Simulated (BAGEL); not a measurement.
# C3H4O2 (SMILES OC#CCO) at RI-MP2/def2-SVP (density fitting with qzvpp-jkfit)

Aim: the energy change on altering one bond length of C3H4O2 at RI-MP2/def2-SVP (density fitting with qzvpp-jkfit), from 2 runs. 

The results are computed with BAGEL 1.2.2.

1 further run of the same task is left out (set aside as unsound or not needed).

### 1 Starting point

C3H4O2 has 9 atoms, charge 0, and is taken as a singlet. SMILES: `OC#CCO`. Geometry: relaxed at PBE0-D4/def2-TZVP. This is one conformer, not always the lowest.

Bond lengths: O1–C2 1.303 Å, C2–C3 1.201 Å, C3–C4 1.456 Å, C4–O5 1.414 Å, O1–H6 0.965 Å, C4–H7 1.093 Å, C4–H8 1.099 Å, O5–H9 0.961 Å. Angles: O1–C2–C3 176.7°, C2–C3–C4 178.3°, C3–C4–O5 114.0°, C2–O1–H6 110.2°, C3–C4–H7 110.0°, C3–C4–H8 108.7°, O5–C4–H7 105.9°, O5–C4–H8 111.0°, C4–O5–H9 107.6°, H7–C4–H8 106.9°.

### 2 The energy at RI-MP2/def2-SVP (density fitting with qzvpp-jkfit)

File mp2.json:

```json
{ "bagel" : [

{
  "title" : "molecule",
  "basis" : "svp",
  "df_basis" : "qzvpp-jkfit",
  "angstrom" : true,
  "geometry" : [
    { "atom" : "O", "xyz" : [       1.380700,       2.217400,      -0.850100 ] },
    { "atom" : "C", "xyz" : [       0.833700,       1.125300,      -0.397500 ] },
    { "atom" : "C", "xyz" : [       0.340300,       0.089800,      -0.043000 ] },
    { "atom" : "C", "xyz" : [      -0.291600,      -1.159000,       0.359700 ] },
    { "atom" : "O", "xyz" : [      -1.703500,      -1.099200,       0.411300 ] },
    { "atom" : "H", "xyz" : [       1.459700,       2.867600,      -0.142100 ] },
    { "atom" : "H", "xyz" : [       0.033500,      -1.435800,       1.365700 ] },
    { "atom" : "H", "xyz" : [       0.043400,      -1.958300,      -0.316000 ] },
    { "atom" : "H", "xyz" : [      -2.007700,      -0.693900,      -0.405200 ] }
  ]
},

{ "title" : "hf", "charge" : 0 },

{ "title" : "mp2", "charge" : 0, "ncore" : 5 }

]}
```

Launch:

```console
BAGEL_NUM_THREADS=1 BAGEL mp2.json > mp2.out
```

The log of the run:

```text
* using 1 threads per process

  ===============================================================
  ===============================================================

  *** Geometry ***

  { "atom" : "O", "xyz" : [      2.609145,      4.190279,     -1.606456 ] },
  { "atom" : "C", "xyz" : [      1.575465,      2.126509,     -0.751166 ] },
  { "atom" : "C", "xyz" : [      0.643074,      0.169697,     -0.081258 ] },
  { "atom" : "C", "xyz" : [     -0.551044,     -2.190193,      0.679734 ] },
  { "atom" : "O", "xyz" : [     -3.219148,     -2.077187,      0.777244 ] },
  { "atom" : "H", "xyz" : [      2.758433,      5.418979,     -0.268530 ] },
  { "atom" : "H", "xyz" : [      0.063306,     -2.713269,      2.580799 ] },
  { "atom" : "H", "xyz" : [      0.082014,     -3.700651,     -0.597153 ] },
  { "atom" : "H", "xyz" : [     -3.794003,     -1.311281,     -0.765717 ] },

  Number of auxiliary basis functions:      451

  Since a DF basis is specified, we compute 2- and 3-index integrals:
    o Being stored without compression. Storage requirement is 0.029 GB

  Number of basis functions:       90
  Number of electrons      :       38

    * METHOD: MOLECULE                             0.19

  *** RHF ***

  === Nuclear Repulsion ===
   151.0115707533

      * DIIS with orbital gradients will be used.

  === RHF iteration (svp) ===
      0       -265.16440596          0.01675097           0.07
      1       -265.31219650          0.00926473           0.07
      2       -265.35501377          0.00170928           0.06
      3       -265.35696406          0.00038840           0.06
      4       -265.35707003          0.00008705           0.06
      5       -265.35707734          0.00003950           0.06
      6       -265.35707838          0.00001760           0.06
      7       -265.35707874          0.00000662           0.06
      8       -265.35707881          0.00000380           0.06
      9       -265.35707884          0.00000200           0.06
     10       -265.35707885          0.00000065           0.06
     11       -265.35707885          0.00000026           0.06
     12       -265.35707885          0.00000011           0.06
     13       -265.35707885          0.00000005           0.06
     14       -265.35707885          0.00000002           0.06
     15       -265.35707885          0.00000001           0.06
    * SCF iteration converged.

    * Permanent dipole moment:
           (   -0.426520,    -0.619491,    -0.032262) a.u.

    * METHOD: HF                                   1.17

  *** RHF ***

  === Nuclear Repulsion ===
   151.0115707533

      * DIIS with orbital gradients will be used.

  === RHF iteration (svp) ===
      0       -265.35707885          0.00000001           0.06
    * SCF iteration converged.

    * Permanent dipole moment:
           (   -0.426520,    -0.619491,    -0.032262) a.u.

  === DF-MP2 calculation ===

    * freezing 5 orbitals
    * 3-index integral transformation done
    * assembly done

      MP2 correlation energy:   -0.7532436892      0.06

      MP2 total energy:       -266.1103225372

    * METHOD: MP2                                  0.20

  ===============================================================
```

It took 1.7 s on 1 thread of Arm Neoverse V2, shared host; peak memory 0.11 GiB.

### 3 The distorted shape, same level

File input.json:

```json
{ "bagel" : [

{
  "title" : "molecule",
  "basis" : "svp",
  "df_basis" : "qzvpp-jkfit",
  "angstrom" : "true",
  "geometry" : [
    { "atom" : "O", "xyz" : [    1.454727,    2.372761,   -0.903287 ] },
    { "atom" : "C", "xyz" : [    0.907727,    1.280661,   -0.450687 ] },
    { "atom" : "C", "xyz" : [    0.340300,    0.089800,   -0.043000 ] },
    { "atom" : "C", "xyz" : [   -0.291600,   -1.159000,    0.359700 ] },
    { "atom" : "O", "xyz" : [   -1.703500,   -1.099200,    0.411300 ] },
    { "atom" : "H", "xyz" : [    1.533727,    3.022961,   -0.195287 ] },
    { "atom" : "H", "xyz" : [    0.033500,   -1.435800,    1.365700 ] },
    { "atom" : "H", "xyz" : [    0.043400,   -1.958300,   -0.316000 ] },
    { "atom" : "H", "xyz" : [   -2.007700,   -0.693900,   -0.405200 ] }
  ]
},
{
  "title" : "hf",
  "charge" : 0
},
{
  "title" : "mp2",
  "charge" : 0,
  "ncore" : 5
}

]}
```

Launch:

```console
BAGEL_NUM_THREADS=1 BAGEL input.json > input.out
```

The log of the run:

```text
* using 1 threads per process

  ===============================================================
  ===============================================================

  *** Geometry ***

  { "atom" : "O", "xyz" : [      2.749036,      4.483868,     -1.706965 ] },
  { "atom" : "C", "xyz" : [      1.715355,      2.420099,     -0.851675 ] },
  { "atom" : "C", "xyz" : [      0.643074,      0.169697,     -0.081258 ] },
  { "atom" : "C", "xyz" : [     -0.551044,     -2.190193,      0.679734 ] },
  { "atom" : "O", "xyz" : [     -3.219148,     -2.077187,      0.777244 ] },
  { "atom" : "H", "xyz" : [      2.898324,      5.712568,     -0.369039 ] },
  { "atom" : "H", "xyz" : [      0.063306,     -2.713269,      2.580799 ] },
  { "atom" : "H", "xyz" : [      0.082014,     -3.700651,     -0.597153 ] },
  { "atom" : "H", "xyz" : [     -3.794003,     -1.311281,     -0.765717 ] },

  Number of auxiliary basis functions:      451

  Since a DF basis is specified, we compute 2- and 3-index integrals:
    o Being stored without compression. Storage requirement is 0.029 GB

  Number of basis functions:       90
  Number of electrons      :       38

    * METHOD: MOLECULE                             0.19

  *** RHF ***

  === Nuclear Repulsion ===
   146.5649419629

      * DIIS with orbital gradients will be used.

  === RHF iteration (svp) ===
      0       -265.09339406          0.01709471           0.06
      1       -265.23660670          0.01058475           0.07
      2       -265.29344536          0.00210779           0.06
      3       -265.29592490          0.00135956           0.06
      4       -265.29689244          0.00021250           0.06
      5       -265.29694593          0.00010413           0.07
      6       -265.29696368          0.00005367           0.06
      7       -265.29697401          0.00002886           0.06
      8       -265.29697736          0.00001781           0.06
      9       -265.29697831          0.00001069           0.06
     10       -265.29697876          0.00000469           0.06
     11       -265.29697878          0.00000127           0.06
     12       -265.29697878          0.00000052           0.06
     13       -265.29697878          0.00000017           0.06
     14       -265.29697878          0.00000008           0.06
     15       -265.29697878          0.00000005           0.06
     16       -265.29697878          0.00000003           0.06
     17       -265.29697878          0.00000002           0.06
     18       -265.29697878          0.00000001           0.06
    * SCF iteration converged.

    * Permanent dipole moment:
           (   -0.462013,    -0.676767,    -0.009265) a.u.

    * METHOD: HF                                   1.36

  *** RHF ***

  === Nuclear Repulsion ===
   146.5649419629

      * DIIS with orbital gradients will be used.

  === RHF iteration (svp) ===
      0       -265.29697878          0.00000001           0.06
    * SCF iteration converged.

    * Permanent dipole moment:
           (   -0.462012,    -0.676766,    -0.009265) a.u.

  === DF-MP2 calculation ===

    * freezing 5 orbitals
    * 3-index integral transformation done
    * assembly done

      MP2 correlation energy:   -0.7806304678      0.06

      MP2 total energy:       -266.0776092497

    * METHOD: MP2                                  0.20

  ===============================================================
```

Wall time 1.9 s (1 thread of Arm Neoverse V2, shared host); peak memory 0.12 GiB.

### 4 What came out

Level: RI-MP2/def2-SVP (density fitting with qzvpp-jkfit), 5 core orbitals frozen.

```
                                                         quantity          value
                                        first shape: total energy  -266.11032 Eh
         first shape: correlation energy (5 core orbitals frozen)     -753.2 mEh
                                    distorted shape: total energy  -266.07761 Eh
     distorted shape: correlation energy (5 core orbitals frozen)     -780.6 mEh
energy change with the C2–C3 bond stretched from 1.201 to 1.381 Å       0.890 eV
```

With the C2–C3 bond stretched from 1.201 to 1.381 Å the energy rises by 0.89 eV (85.9 kJ/mol). The first shape isn't relaxed at this level, so the change isn't measured from a minimum.
